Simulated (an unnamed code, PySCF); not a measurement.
Complex: HCl (SMILES Cl) (first 2 atoms) with HCl (SMILES Cl); geometry from B3LYP-D3(BJ)/def2-TZVP.
(charge 0, multiplicity 1):
| atom | x (Å) | y (Å) | z (Å) |
|---|---|---|---|
| Cl | -0.1630 | 0.3794 | -0.1016 |
| H | 0.9635 | -0.2287 | -0.1961 |
| Cl | 0.3786 | 0.1371 | 3.5999 |
| H | 0.0056 | 0.3224 | 2.3810 |

Counterpoise-corrected where a basis set is named; no monomer relaxation. Rows marked so take none.

Cores are frozen in the correlated methods. Rows in 3-21G carry no dispersion term and start afresh at each structure.

Run with the unnamed code with Gaussian orbitals; PySCF for 3-21G rows. Each number belongs to the level named beside it.

Question: One of these levels gives -66.3 meV for the interaction energy. Which?
A) HF/3-21G (no counterpoise)
B) B97M-V/def2-TZVPPD
C) CCSD/aug-cc-pV(D+d)Z

Answer: A, HF/3-21G (no counterpoise). The others give -93.9 (B97M-V/def2-TZVPPD), -48.0 (CCSD/aug-cc-pV(D+d)Z)
